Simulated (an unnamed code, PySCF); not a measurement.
The group X on ethynyl-X is varied. Isolated molecules, 0 K electronic values unless said otherwise. One relaxed conformer stands for each flexible species; it need not be the lowest. Strings in code marks are SMILES.

Quantity: vertical ionisation energy (energy after one electron is removed minus that of the parent at the parent's geometry), in eV.

Level 1: frozen-core MP2/cc-pVTZ // B3LYP-D3(BJ)/def2-TZVP (unnamed code)
Level 2: PBE/6-31G* // B3LYP-D3(BJ)/def2-TZVP (PySCF)
Level 3: minus the HOMO energy of PBE-D3(BJ)/def2-TZVP // B3LYP-D3(BJ)/def2-TZVP (PySCF)
Level 4: HF/6-31G* // B3LYP-D3(BJ)/def2-TZVP (PySCF)

```csv
species,level 2,level 3,level 4
`C#CO[SiH3]`,9.28,6.04,8.62
`BC#C`,10.20,6.88,9.25
`C#C[SiH3]`,10.27,7.11,9.38
`C#COC`,9.09,5.75,8.41
`C#C`,11.21,7.17,9.71
`C#CCF`,10.21,6.95,9.51
`C#CC`,10.04,6.49,8.93
```

Q: What does level 1 give for each, and how far do the other levels lie from it on average?

A: 
- `C#CO[SiH3]`: 10.09
- `BC#C`: 11.10
- `C#C[SiH3]`: 11.22
- `C#COC`: 9.83
- `C#C`: 11.61
- `C#CCF`: 11.26
- `C#CC`: 10.72
Mean absolute difference from level 1, which has limits of its own, over these rows (drawn at random from the members that have all these levels): level 2 0.79 eV, level 3 4.20 eV, level 4 1.72 eV.
